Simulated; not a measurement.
Input for the program: U-CCSD(T)/cc-pVTZ on CHN (SMILES C#N), a point of a bond scan (R = 1.867 Å).

Input:
```yaml
crystal:
  periodic: [false, false, false]
  atoms:
    - {symbol: C, position_ang: [-0.00000000, -0.00000000, -0.49688465]}
    - {symbol: N, position_ang: [0.00000000, 0.00000000, 0.64927711]}
    - {symbol: H, position_ang: [0.00000000, 0.00000000, -2.36369228]}
basis:
  gaussian:
    orbitals: cc-pVTZ
correlation: {method: ccsd_t, electrons: outside_noble_gas}
scf: {omitted_lower_state_checks: [cluster_reference]}
magnetization: {spin_polarized: true, initial_magnetization: 0}
```

Output:

```
WARN dft: RAYON_NUM_THREADS=2 ignored (pool sized by the plan → 2); use --threads N
Functional definition: HF
these checks for a lower state are left out or cut short: cluster_reference
integrals: 0.07 GiB planned
435 factors; integrals over basis functions are off by at most 1.2e-3 eV
mean field: 0.11 GiB planned
mean field evaluation 1: about -2521.0215 eV, gradient 2.3e1 eV
mean field evaluation 2: about -2521.0249 eV, gradient 2.3e1 eV
mean field evaluation 4: about -2523.7462 eV, gradient 2.8e0 eV
mean field evaluation 8: about -2523.8413 eV, gradient 2.7e-3 eV
mean field evaluation 16: about -2524.2877 eV, gradient 3.1e-2 eV
mean field evaluation 32: about -2524.2879 eV, gradient 2.7e-4 eV
mean field evaluation 64: about -2524.2879 eV, gradient 2.0e-6 eV
mean field evaluation 96: about -2522.1335 eV, gradient 4.0e-2 eV
mean field -2524.28789033 eV, -92.7658689457 hartree, gradient 9.1e-7 eV, S^2 0.748596; 9 other end points of the search recorded, 0 dependent functions left out
2 core orbitals not correlated
reference -2524.28789033 eV, -92.7658689457 hartree; 5, 5 occupied and 67, 67 virtual orbitals, 435 factors
second order -8.33106895 eV of doubles, -0.00000000 eV of singles
coupled cluster: 0.22 GiB planned
cycle   1  -8.27809474 eV  change    5.3e-2 eV  update   1.2e-1
cycle   2  -8.79432789 eV  change   -5.2e-1 eV  update   6.5e-2
cycle   3  -9.24630635 eV  change   -4.5e-1 eV  update   5.4e-2
cycle   4  -9.37841125 eV  change   -1.3e-1 eV  update   2.9e-2
cycle   5  -9.45262185 eV  change   -7.4e-2 eV  update   1.9e-2
cycle   6  -9.50486233 eV  change   -5.2e-2 eV  update   1.2e-2
cycle   7  -9.53329224 eV  change   -2.8e-2 eV  update   7.2e-3
cycle   8  -9.54448646 eV  change   -1.1e-2 eV  update   3.0e-3
cycle   9  -9.54563059 eV  change   -1.1e-3 eV  update   1.5e-3
cycle  10  -9.54629515 eV  change   -6.6e-4 eV  update   6.8e-4
cycle  11  -9.54647732 eV  change   -1.8e-4 eV  update   3.6e-4
cycle  12  -9.54638140 eV  change    9.6e-5 eV  update   1.4e-4
cycle  13  -9.54645946 eV  change   -7.8e-5 eV  update   4.8e-5
cycle  14  -9.54643314 eV  change    2.6e-5 eV  update   1.9e-5
cycle  15  -9.54643562 eV  change   -2.5e-6 eV  update   9.1e-6
coupled cluster: 0.23 GiB planned
perturbative correction -0.59153712 eV, -0.0217385883 hartree
WARN: the results are in doubt because among natural orbitals full CI differs from the method by -0.119 eV
Total energy: -2534.42586307 eV, -93.1384325724 hartree
In doubt: among natural orbitals full CI differs from the method by -0.119 eV
Checks for a lower state left out: cluster_reference
```

Self-consistency was reached. Its determinant has ⟨S²⟩ = 0.75, a mixture of spin states.

Warnings raised: large difference.

Cost: about 7 core-seconds (a rough figure).
